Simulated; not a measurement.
Input file for the program: R-PBE0/def2-TZVPPD on NH3 (SMILES N) with ghost functions, monomers drawn apart or pushed together. Files ending in .json are basis or fitting sets from the Basis Set Exchange.

Input:
```yaml
crystal:
  periodic: [false, false, false]
  atoms:
    - {symbol: N, position_ang: [0.08141715, -0.08459136, 0.02662002]}
    - {symbol: H, position_ang: [0.71660553, 0.69713029, -0.08731696]}
    - {symbol: H, position_ang: [0.50144824, -0.88624045, -0.42973354]}
    - {symbol: H, position_ang: [-0.76990162, 0.13822243, -0.47619660]}
basis:
  gaussian:
    orbitals: def2-TZVPPD.json
    ghost_atoms:
      - {symbol: O, position_ang: [1.18486337, 0.99828272, 4.07143973]}
      - {symbol: C, position_ang: [0.40823415, 0.21639431, 4.41922273]}
      - {symbol: S, position_ang: [-0.63105355, -0.83009448, 4.93201613]}
hamiltonian:
  xc: {name: PBE0}
scf: {lower_state_search: off}
```

The log:

```
WARN dft: RAYON_NUM_THREADS=2 ignored (pool sized by the plan → 2); use --threads N
Functional definition: PBE0
these checks for a lower state are left out or cut short: stability, starts, cluster_reference, orbital_swaps, neighbouring_geometries, increment
integrals: 0.11 GiB planned
1009 factors; their error is unknown
mean field: 0.86 GiB planned
mean field evaluation 1: about -1532.5449 eV, gradient 5.4e1 eV
mean field evaluation 2: about -1526.1776 eV, gradient 7.3e1 eV
mean field evaluation 4: about -1537.9134 eV, gradient 3.5e-1 eV
mean field evaluation 8: about -1537.9151 eV, gradient 8.1e-4 eV
mean field -1537.91506537 eV, -56.5173362161 hartree, gradient 3.5e-6 eV, S^2 0.000000; 0 other end points of the search recorded, 0 dependent functions left out
reference -1537.91509553 eV, -56.5173373245 hartree; 5, 5 occupied and 211, 211 virtual orbitals, 1009 factors
Total energy: -1537.91509553 eV, -56.5173373245 hartree
Checks for a lower state left out: stability, starts, cluster_reference, orbital_swaps, neighbouring_geometries, increment
```

The run converged.

Cost: about 2.3 core-seconds (a rough figure).
